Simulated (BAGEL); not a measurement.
# PBE exchange/STO-3G (DKH2, density fitting with svp-jkfit) run of Na2H2 ((NaH)2 ring)

What is the energy difference between two shapes of Na2H2 ((NaH)2 ring) at PBE exchange/STO-3G (DKH2, density fitting with svp-jkfit)? 

Program for the calculation: BAGEL 1.2.2.

## 1. Starting point

The species is Na2H2 (4 atoms), meant as a singlet with charge 0. The shape comes from GFN2-xTB, which is rough for such elements, and wasn't checked as a minimum.

Bond lengths: Na1–H2 1.904 Å, H2–Na3 1.920 Å, Na1–H4 1.908 Å, Na3–H4 1.900 Å. Angles: Na1–H2–Na3 88.8°, Na1–H4–Na3 89.3°, H2–Na1–H4 91.1°, H2–Na3–H4 90.8°.

## 2. Energy and forces at PBE exchange/STO-3G (DKH2, density fitting with svp-jkfit)

input.json reads:

```json
{ "bagel": [

{
  "title": "molecule",
  "basis": "sto-3g",
  "df_basis": "svp-jkfit",
  "angstrom": true,
  "dkh": true,
  "geometry": [
    { "atom": "Na", "xyz": [       1.038550,       0.596610,      -0.593610 ] },
    { "atom": "H", "xyz": [      -0.598950,       1.214560,       0.157280 ] },
    { "atom": "Na", "xyz": [      -1.036820,      -0.602620,       0.597030 ] },
    { "atom": "H", "xyz": [       0.597210,      -1.208550,      -0.160710 ] }
  ]
},

{
  "title": "force",
  "method": [
    {
      "title": "ks",
      "xc_func": "pbex",
      "thresh": 1.0e-4
    }
  ]
}

]}
```

Started as:

```
$ BAGEL_NUM_THREADS=1 BAGEL input.json > input.out
```

Log:

```text
* using 1 threads per process

  ===============================================================
  ===============================================================

  *** Geometry ***

  { "atom" : "Na", "xyz" : [      1.962575,      1.127430,     -1.121760 ] },
  { "atom" : "H", "xyz" : [     -1.131851,      2.295186,      0.297216 ] },
  { "atom" : "Na", "xyz" : [     -1.959306,     -1.138787,      1.128223 ] },
  { "atom" : "H", "xyz" : [      1.128563,     -2.283829,     -0.303698 ] },

  Number of auxiliary basis functions:      260

  Since a DF basis is specified, we compute 2- and 3-index integrals:
    o Being stored without compression. Storage requirement is 0.001 GB

  Number of basis functions:       20
  Number of electrons      :       24

    * METHOD: MOLECULE                             0.04

  The gradients will be computed analytically.

  *** Kohn-Sham DFT ***

    * Removing 6377 points whose weight is below 1.00e-10
    * Grid points: 53247

  === Nuclear Repulsion ===
    36.3204490850

       - DIIS with orbital gradients will be used.

  === KS iteration (pbex / sto-3g) ===
      0       -314.97396288          0.16833581           0.04
      1       -315.23229400          0.37158172           0.04
      2       -317.90356698          0.14114097           0.04
      3       -320.63322861          0.04509081           0.04
      4       -320.81409784          0.00423426           0.04
      5       -320.81565205          0.00034974           0.04
      6       -320.81566919          0.00004479           0.04
    * SCF iteration converged.

    * Permanent dipole moment:
           (   -0.003807,     0.015346,    -0.008003) a.u.

  * Nuclear energy gradient

    o Atom   0
        x          0.0165963991
        y          0.0093969482
        z         -0.0094055873
    o Atom   1
        x          0.0027494596
        y         -0.0037545045
        z         -0.0010433804
    o Atom   2
        x         -0.0163224532
        y         -0.0110880068
        z          0.0096601219
    o Atom   3
        x         -0.0030226735
        y          0.0054411508
        z          0.0007897211
  * Gradient computed with                              0.54

    * METHOD: FORCE                                0.89

  ===============================================================
```

Run time: 1.4 s. Hardware: 1 thread of Intel Xeon Platinum 8488C (Sapphire Rapids), shared host; peak memory 0.2 GiB.

## 3. The distorted shape

calc.json reads:

```json
{ "bagel": [

{
  "title": "molecule",
  "basis": "sto-3g",
  "df_basis": "svp-jkfit",
  "angstrom": true,
  "dkh": true,
  "geometry": [
    { "atom": "Na", "xyz": [    0.963578,    0.725736,   -0.495199 ] },
    { "atom": "H", "xyz": [   -0.566525,    1.234642,    0.047722 ] },
    { "atom": "Na", "xyz": [   -0.926457,   -0.592134,    0.678756 ] },
    { "atom": "H", "xyz": [    0.501377,   -1.202493,   -0.208991 ] }
  ]
},
{
  "title": "force",
  "method": [
    { "title": "ks", "xc_func": "pbex", "thresh": 1.0e-4 }
  ]
}

]}
```

Started as:

```
$ BAGEL_NUM_THREADS=1 BAGEL calc.json > calc.out
```

Log:

```text
* using 1 threads per process

  ===============================================================
  ===============================================================

  *** Geometry ***

  { "atom" : "Na", "xyz" : [      1.820899,      1.371442,     -0.935790 ] },
  { "atom" : "H", "xyz" : [     -1.070577,      2.333135,      0.090182 ] },
  { "atom" : "Na", "xyz" : [     -1.750750,     -1.118971,      1.282663 ] },
  { "atom" : "H", "xyz" : [      0.947465,     -2.272382,     -0.394936 ] },

  Number of auxiliary basis functions:      260

  Since a DF basis is specified, we compute 2- and 3-index integrals:
    o Being stored without compression. Storage requirement is 0.001 GB

  Number of basis functions:       20
  Number of electrons      :       24

    * METHOD: MOLECULE                             0.05

  The gradients will be computed analytically.

  *** Kohn-Sham DFT ***

    * Removing 6534 points whose weight is below 1.00e-10
    * Grid points: 53090

  === Nuclear Repulsion ===
    37.5007180419

       - DIIS with orbital gradients will be used.

  === KS iteration (pbex / sto-3g) ===
      0       -314.88179056          0.16943408           0.06
      1       -315.21885681          0.37008489           0.04
      2       -317.93387774          0.14127633           0.04
      3       -320.63698066          0.04323923           0.04
      4       -320.80805045          0.00407307           0.03
      5       -320.80961499          0.00065231           0.03
      6       -320.80964007          0.00036912           0.04
      7       -320.80964990          0.00001150           0.04
    * SCF iteration converged.

    * Permanent dipole moment:
           (   -0.110604,    -0.125619,    -0.388724) a.u.

  * Nuclear energy gradient

    o Atom   0
        x         -0.0128821115
        y          0.0230483447
        z          0.0063796689
    o Atom   1
        x          0.0283625755
        y         -0.0141767923
        z         -0.0154615940
    o Atom   2
        x          0.0001024355
        y         -0.0130007771
        z          0.0058840456
    o Atom   3
        x         -0.0155797784
        y          0.0041420204
        z          0.0031839059
  * Gradient computed with                              0.61

    * METHOD: FORCE                                1.03

  ===============================================================
```

Wall time 1.5 s (1 thread of Intel Xeon Platinum 8488C (Sapphire Rapids), shared host); peak memory 0.19 GiB.

## 4. Outcome

At PBE exchange/STO-3G (DKH2, density fitting with svp-jkfit):

| quantity | value |
| --- | --- |
| first shape: total energy | -320.81567 Eh |
| first shape: dipole moment | 0.05 D |
| first shape: largest force on an atom | 1.130 eV/Å |
| distorted shape: total energy | -320.80965 Eh |
| distorted shape: dipole moment | 1.08 D |
| distorted shape: largest force on an atom | 1.814 eV/Å |
| energy change with the atoms displaced | 0.164 eV |

What this shows: With the atoms displaced the energy rises by 0.16 eV (15.8 kJ/mol). The first shape isn't relaxed at this level, so the change isn't measured from a minimum. The minimal basis adds a large error of its own. The largest force (first shape) is 1.13 eV/Å: the shape isn't a stationary point for this species at this level. 
